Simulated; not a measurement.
**C2H5NS: rigid scan of one bond length, by script**

Aim: a rigid scan of one bond length, for C2H5NS, run from a script. SMILES: NC=CS.

All numbers are computed with an electronic-structure code, driven from Python. Level of theory: B3LYP/def2-SVP.

### Step 1. The structure

Bond lengths: N1–C2 1.308 Å, C2–C3 1.323 Å, C3–S4 1.686 Å, N1–H5 1.065 Å, N1–H6 1.051 Å, C2–H7 1.103 Å, C3–H8 1.122 Å, S4–H9 1.356 Å. Angles: N1–C2–C3 128.1°, N1–C2–H7 112.8°, C3–C2–H7 119.1°, C2–N1–H5 115.6°, C2–N1–H6 116.3°, H5–N1–H6 106.8°, C2–C3–S4 125.6°, C2–C3–H8 117.8°, S4–C3–H8 115.9°, C3–S4–H9 101.1°.

The script holds or builds the structure itself.

### Step 2. Script

The input, c2h5ns.py:

```python
import dft as az
import matplotlib.pyplot as plt
import numpy as np

geometry_ang = [
    ("N", (-0.3912, 0.9074, -0.7783)),
    ("C", (0.4028, -0.1159, -0.5947)),
    ("C", (0.5047, -0.8894, 0.4736)),
    ("S", (-0.2818, -0.6422, 1.9444)),
    ("H", (-0.7129, 1.0669, -1.7806)),
    ("H", (-1.2496, 0.9456, -0.1739)),
    ("H", (1.0547, -0.3118, -1.4621)),
    ("H", (1.2821, -1.6986, 0.4626)),
    ("H", (-0.5203, 0.6917, 1.892)),
]
geometry = az.Crystal.molecule()
for symbol, xyz in geometry_ang:
    geometry = geometry.atom(symbol, xyz)

symbols = [site.symbol for site in geometry.cartesian_sites]
start = np.array([site.position_ang for site in geometry.cartesian_sites])
axis = (start[5] - start[0]) / np.linalg.norm(start[5] - start[0])
moving = [5]
lengths, energies = [0.89, 0.97, 1.05, 1.16, 1.31, 1.58, 1.89, 2.31], []
for length in lengths:
    xyz = start.copy()
    xyz[moving] += (length - np.linalg.norm(start[5] - start[0])) * axis
    point = az.Crystal.molecule()
    for symbol, place in zip(symbols, xyz):
        point = point.atom(symbol, place.tolist())
    base = (
        point.calculation()
        .basis(gaussian="def2-SVP")
        .functional("b3lyp")
    )
    r = base.run().report
    energies.append(r["free_energy_ev"])
    print(f"r = {length:6.3f} A  E = {energies[-1]:.5f} eV  <S^2> = {abs(r['mean_field']['state']['spin_squared']):.3f}")

print("energy above the lowest point (eV):", [round(e - min(energies), 3) for e in energies])
plt.figure(figsize=(4.5, 3))
plt.plot(lengths, np.array(energies) - min(energies), "o-")
plt.xlabel("bond length (A)")
plt.ylabel("E - E(min) (eV)")
plt.tight_layout()
plt.savefig("scan.png", dpi=100)
```

### Step 3. What the engine is handed

The package turns the script's settings into the engine's input (first run):

```yaml
crystal:
  periodic: [false, false, false]
  atoms:
    - { symbol: "N", position_ang: [-0.3912, 0.9074, -0.7783] }
    - { symbol: C, position_ang: [0.4028, -0.1159, -0.5947] }
    - { symbol: C, position_ang: [0.5047, -0.8894, 0.4736] }
    - { symbol: S, position_ang: [-0.2818, -0.6422, 1.9444] }
    - { symbol: H, position_ang: [-0.7129, 1.0669, -1.7806] }
    - { symbol: H, position_ang: [-1.1184304706671477, 0.9397627725762873, -0.2662565511751817] }
    - { symbol: H, position_ang: [1.0547, -0.3118, -1.4621] }
    - { symbol: H, position_ang: [1.2821, -1.6986, 0.4626] }
    - { symbol: H, position_ang: [-0.5203, 0.6917, 1.892] }
basis:
  gaussian:
    orbitals: def2-SVP
hamiltonian:
  xc: b3lyp
```

### Step 4. Launch

Started as:

```
> python c2h5ns.py
```

Standard output:

```text
r =  0.890 A  E = -14473.75517 eV  <S^2> = 0.000
r =  0.970 A  E = -14474.18772 eV  <S^2> = 0.000
r =  1.050 A  E = -14474.23225 eV  <S^2> = 0.000
r =  1.160 A  E = -14473.93840 eV  <S^2> = 0.000
r =  1.310 A  E = -14473.24197 eV  <S^2> = 0.000
r =  1.580 A  E = -14471.89040 eV  <S^2> = 0.000
r =  1.890 A  E = -14470.74353 eV  <S^2> = 0.000
r =  2.310 A  E = -14469.88416 eV  <S^2> = 0.000
energy above the lowest point (eV): [0.477, 0.045, 0.0, 0.294, 0.99, 2.342, 3.489, 4.348]
```

Wall time 19 s (1 thread of Arm Neoverse V1, shared host); peak memory 0.26 GiB.

### Step 5. Inputs of later runs

The engine's inputs for some of the other runs:

Run 2, against run 1:

```diff
@@ -9 +9 @@
-    - { symbol: H, position_ang: [-1.1184304706671477, 0.9397627725762873, -0.2662565511751817] }
+    - { symbol: H, position_ang: [-1.1837995017383518, 0.9426717858415715, -0.22023017375272613] }
```

Run 5, against run 1:

```diff
@@ -9 +9 @@
-    - { symbol: H, position_ang: [-1.1184304706671477, 0.9397627725762873, -0.2662565511751817] }
+    - { symbol: H, position_ang: [-1.4616178837909701, 0.9550350922190296, -0.024618069707289886] }
```

Run 6, against run 1:

```diff
@@ -9 +9 @@
-    - { symbol: H, position_ang: [-1.1184304706671477, 0.9397627725762873, -0.2662565511751817] }
+    - { symbol: H, position_ang: [-1.6822383636562848, 0.964853011989364, 0.1307209540934977] }
```

### Step 6. The runs side by side

From the records of these 8 runs:

| run | distance (Å) | energy from run 3 (eV) | SCF cycles | CPU time (s) |
| --- | --- | --- | --- | --- |
| 1 | 0.89 | 0.4771 | 17 | 2.2 |
| 2 | 0.97 | 0.0445 | 17 | 2.2 |
| 3 | 1.05 | 0.0000 | 17 | 2.2 |
| 4 | 1.16 | 0.2938 | 17 | 2.2 |
| 5 | 1.31 | 0.9903 | 17 | 2 |
| 6 | 1.58 | 2.3418 | 18 | 2.1 |
| 7 | 1.89 | 3.4887 | 19 | 2.3 |
| 8 | 2.31 | 4.3481 | 21 | 2.1 |

### Step 7. Summary of results

```
                  quantity     value
             runs compared         8
           range of energy  4.348 eV
lowest point, distance (Å)      1.05
```

In words: The lowest point, at 1.05, lies inside the range. The ends stand 0.477 and 4.35 eV above it. The distance scanned is the script's pair 0, 5. What to keep in mind:
- The rest of the molecule is held rigid at a force-field or estimated start geometry, and the basis set is modest; single-reference methods fail as a bond breaks.
- b3lyp holds the VWN-RPA fit, as in Gaussian; the form of ORCA and Turbomole is b3lyp5.
- The orbitals are restricted, so S² is zero by construction.
- Toward dissociation an unrestricted state lies under the restricted one, by 1 to 2 eV or more.
